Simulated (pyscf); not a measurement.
Single points on ωB97X-D3(BJ)/def2-SVP structures (PySCF, gas phase).

**Question.** PBE/def2-TZVP puts the barrier of `[OH][SiH2][O][Ga]([Cl])[Cl]` + `[H][H]` → `[OH][SiH3]` + `[OH][Ga]([Cl])[Cl]` (multi-bond step; singlet surface; Ga–O, H–H, O–Si broken, H–O, Ga–O, H–Si formed) at 129.4 kJ/mol and the reaction energy at +100.8 kJ/mol, from the separated reactants. What do r²SCAN/def2-TZVP, M06-2X/def2-TZVP, ωB97M-D3(BJ)/def2-TZVP give on the same structures?

**Answer.** r²SCAN: ΔE‡ = 138.5 kJ/mol, ΔE = +125.3 kJ/mol; M06-2X: ΔE‡ = 154.3 kJ/mol, ΔE = +141.3 kJ/mol; ωB97M-D3(BJ): ΔE‡ = 148.9 kJ/mol, ΔE = +119.2 kJ/mol. PBE's barrier lies under all of them, by 9.1 to 24.8 kJ/mol. Its reaction energy lies under all of them, by 18.4 to 40.5 kJ/mol. On the reactant side the descent ends in a loose complex of H₂ with the ring-closed molecule, 5.0 kJ/mol under the separated species and 156.8 kJ/mol under the saddle at ωB97X-D3(BJ)/def2-TZVP. On the product side the descent ends in an adduct with a Ga–O contact, 96.8 kJ/mol under the separated species and 111.7 kJ/mol under the saddle at ωB97X-D3(BJ)/def2-TZVP. What is counted as formed (Ga–O) is already present as a longer contact within the separate reactant molecule. What is counted as broken (Ga–O) persists as a longer contact in the product adduct; parting that adduct is a step of its own. At the saddle there is also a short H–Si contact that neither side keeps. HO–SiH₂–O–Ga(Cl)–Cl is closed into a four-membered ring by a dative Ga–O contact from its OH group, which also brings Ga and Si close together. One saddle was located; it need not be the lowest between these sides. Elements up to Kr have no core potential and no relativistic terms here.
